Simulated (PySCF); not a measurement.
# One shape, several levels: CH4Si (SMILES C[SiH])

Wanted: a comparison of 6 runs (B2PLYP/STO-3G, B3LYP/STO-3G, PBE0/STO-3G, BCCD(T)/STO-3G, CCSDT/STO-3G, UCCSD(T)/STO-3G) of CH4Si. The job is set up through a Python script.

The calculation is run with PySCF 2.14.0.

2 further runs of the same task are left out: 2 set aside as unsound or not needed.

## (1) The molecule

The species is CH4Si (6 atoms), meant as a singlet with charge 0. As SMILES, `C[SiH]`. The Si2–H6 distance was set to 2.756 Å, away from the relaxed value. At this shape a bond of the SMILES string is far longer than usual.

Bond lengths: C1–Si2 1.892 Å, C1–H3 1.098 Å, C1–H4 1.091 Å, C1–H5 1.098 Å. Angles: Si2–C1–H3 109.7°, Si2–C1–H4 113.8°, Si2–C1–H5 109.5°, H3–C1–H4 109.0°, H3–C1–H5 105.5°, H4–C1–H5 109.0°.

## (2) The energy at B2PLYP/STO-3G (run 1)

Contents of input.py:

```python
from pyscf import gto, dft, mp

mol = gto.Mole()
mol.atom = '''
C      0.995132    -2.672441    -0.944228
Si     2.905267    -1.584337     1.876377
H     -1.014403    -2.755778    -0.437593
H      1.578112    -4.504720    -1.686324
H      1.126468    -1.258926    -2.456954
H      0.268719     2.872384     2.426408
'''
mol.unit = 'bohr'
mol.basis = 'sto-3g'
mol.max_memory = 1860
mol.verbose = 3
mol.build()

ks = dft.RKS(mol)
ks.xc = '0.53*HF + 0.47*B88, 0.73*LYP'
ks.grids.level = 5
ks.conv_tol = 1e-10
ks.kernel()
if not ks.converged:
    ks = ks.newton().run(ks.mo_coeff, ks.mo_occ)

pt = mp.MP2(ks, frozen=6).run()
etot = ks.e_tot + 0.27 * pt.e_corr
print('PT2 part  %.8f' % (0.27 * pt.e_corr))
print('E(%s) = %.9f' % ('B2PLYP', etot))
```

Run with:

```console
$ OMP_NUM_THREADS=1 python input.py
```

The log of the run:

```text
converged SCF energy = -325.648522600778
E(RMP2) = -325.838770592697  E_corr = -0.190247991918524
E(SCS-RMP2) = -325.867994710682  E_corr = -0.219472109903819
PT2 part  -0.05136696
E(B2PLYP) = -325.699889559
```

It took 3.3 s on 1 thread of Arm Neoverse V1, shared host; peak memory 0.19 GiB.

## (3) A single-point energy at B3LYP/STO-3G (run 2)

Contents of job.py:

```python
from pyscf import gto, dft

mol = gto.M(
    atom='''
C    0.526601  -1.414195  -0.499664
Si   1.537401  -0.838395   0.992936
H   -0.536799  -1.458295  -0.231564
H    0.835101  -2.383795  -0.892364
H    0.596101  -0.666195  -1.300164
H    0.142200   1.520000   1.284000
''',
    charge=0,
    basis='sto-3g',
    max_memory=1860,
    spin=0,
    verbose=4,
)

mf = dft.RKS(mol, xc='b3lyp')
mf.grids.level = 5
mf.conv_tol = 1e-10
mf.kernel()
if not mf.converged:
    mf = mf.newton().run(mf.mo_coeff, mf.mo_occ)

e_final = mf.e_tot
print('E = %.10f Eh' % e_final)
```

Run with:

```console
$ OMP_NUM_THREADS=1 python job.py
```

The log of the run:

```text
PySCF version 2.14.0

[... 84 lines left out ...]
converged SCF energy = -325.930883527375
E = -325.9308835274 Eh
```

Run time: 4.2 s. Hardware: 1 thread of Arm Neoverse V1, shared host; peak memory 0.2 GiB.

Run 3 isn't shown in full; the table further down has it.

## (4) The energy at BCCD(T)/STO-3G (run 4)

Contents of start.xyz:

```xyz
6
CH4Si
C      0.526601    -1.414195    -0.499664
Si     1.537401    -0.838395     0.992936
H     -0.536799    -1.458295    -0.231564
H      0.835101    -2.383795    -0.892364
H      0.596101    -0.666195    -1.300164
H      0.142200     1.520000     1.284000
```

Contents of run.py:

```python
from pyscf import gto, cc
from pyscf.cc.bccd import bccd_kernel_

molecule = gto.Mole()
molecule.atom = 'start.xyz'
molecule.max_memory = 1860
molecule.verbose = 3
molecule.basis = 'sto-3g'
molecule.build()

calc0 = molecule.RHF()
calc0.conv_tol = 1e-10
calc0.kernel()
if not calc0.converged:
    calc0 = calc0.newton().run(calc0.mo_coeff, calc0.mo_occ)

mycc = cc.CCSD(calc0, frozen=6).run()
mycc = bccd_kernel_(mycc, diis=True)
e_t = mycc.ccsd_t()
e_tot = mycc.e_tot + e_t
print('E = %.10f Eh' % e_tot)
```

Run with:

```console
$ OMP_NUM_THREADS=1 python run.py
```

The log of the run:

```text
converged SCF energy = -325.037829402347
E(CCSD) = -325.2430851930877  E_corr = -0.2052557907406707
BCCD loop starts.

[... 26 lines left out ...]
CCSD converged
[... 25 lines left out ...]
CCSD converged
[... 21 lines left out ...]
CCSD converged
[... 19 lines left out ...]
CCSD converged
[... 3 lines left out ...]
E = -325.2445898350 Eh
```

Wall time 1.3 s (1 thread of Arm Neoverse V1, shared host); peak memory 0.12 GiB.

Run 5 isn't shown in full; the table further down has it.

## (5) The energy at UCCSD(T)/STO-3G (run 6)

Contents of calc.py:

```python
from pyscf import gto, scf, cc

mol = gto.M(
    atom='''
C        0.526601      -1.414195      -0.499664
Si       1.537401      -0.838395       0.992936
H       -0.536799      -1.458295      -0.231564
H        0.835101      -2.383795      -0.892364
H        0.596101      -0.666195      -1.300164
H        0.142200       1.520000       1.284000
''',
    charge=0,
    basis='sto-3g',
    max_memory=1860,
    verbose=3,
)

hf = scf.UHF(mol)
hf.conv_tol = 1e-10
hf.kernel()
if not hf.converged:
    hf = hf.newton().run(hf.mo_coeff, hf.mo_occ)
for _ in range(3):
    mo, _, stable, _ = hf.stability(return_status=True)
    if stable:
        break
    hf.kernel(hf.make_rdm1(mo, hf.mo_occ))

mycc = cc.CCSD(hf, frozen=6)
mycc.kernel()
e_t = mycc.ccsd_t()
e_final = mycc.e_tot + e_t
print('Final energy', e_final)
```

Run with:

```console
$ OMP_NUM_THREADS=1 python calc.py
```

The log of the run:

```text
converged SCF energy = -325.037829402342  <S^2> = 1.2949286e-10  2S+1 = 1
<class 'pyscf.scf.uhf.UHF'> wavefunction has an internal instability
converged SCF energy = -325.132948142709  <S^2> = 0.92443783  2S+1 = 2.1674297
<class 'pyscf.scf.uhf.UHF'> wavefunction is stable in the internal stability analysis
E(UCCSD) = -325.2426188758952  E_corr = -0.1096707331860843
UCCSD(T) correction = -0.00140089133722868
Final energy -325.24401976723243
```

Wall time 1.2 s (1 thread of Arm Neoverse V1, shared host); peak memory 0.12 GiB.

## (6) All runs side by side

```tsv
run	level	frozen core orbitals	integration grid	energy (Eh)	dipole moment (D) of the reference	HOMO energy (eV)	LUMO energy (eV)	wall time
1	B2PLYP/STO-3G	6	5	-325.699890	3.09	-2.44	2.50	3.3 s
2	B3LYP/STO-3G	–	5	-325.930884	2.80	-1.80	0.67	4.2 s
3	PBE0/STO-3G	–	5	-325.746947	2.73	-1.87	0.95	4.2 s
4	BCCD(T)/STO-3G	6	–	-325.244590	–	–	–	1.3 s
5	CCSDT/STO-3G	6	–	-325.244797	3.71	-3.34	5.12	1.3 s
6	UCCSD(T)/STO-3G	6	–	-325.244020	0.39	-4.21	6.37	1.2 s
```

## (7) Summary of results

```
                                          quantity          value
                               run 6: total energy  -325.24402 Eh
       run 6: dipole moment (Hartree–Fock density)         0.39 D
        run 6: HOMO energy (Hartree–Fock orbitals)       -4.21 eV
        run 6: LUMO energy (Hartree–Fock orbitals)        6.37 eV
      run 6: HOMO–LUMO gap (Hartree–Fock orbitals)       10.58 eV
run 6: correlation energy (6 core orbitals frozen)     -111.1 mEh
                             run 6: (T) correction      -1.40 mEh
          run 6: ⟨S²⟩ of the reference determinant          0.924
                              run 6: T1 diagnostic          0.062
```

In words: Over runs 1, 2, 3 the dipole moment (its size) runs from 2.73 D (PBE0/STO-3G) to 3.09 D (B2PLYP/STO-3G). A double hybrid's value is that of its SCF part. Over runs 1, 2, 3 the HOMO–LUMO gap runs from 2.47 eV (B3LYP/STO-3G) to 4.95 eV (B2PLYP/STO-3G). Totals of different functionals can't be ranked against each other. In runs 1, 2, 3, 4, 5, 6 the basis is minimal, so the values are rough. In runs 1, 2, 3 a closed-shell determinant meets a far-stretched bond, which it describes badly. Spin contamination of the reference: run 6 ⟨S²⟩ = 0.92. Where it is this large, the reference is a mixture of spin states, and values that rest on it are in doubt. All runs together took 16 s, the longest 4.2 s.
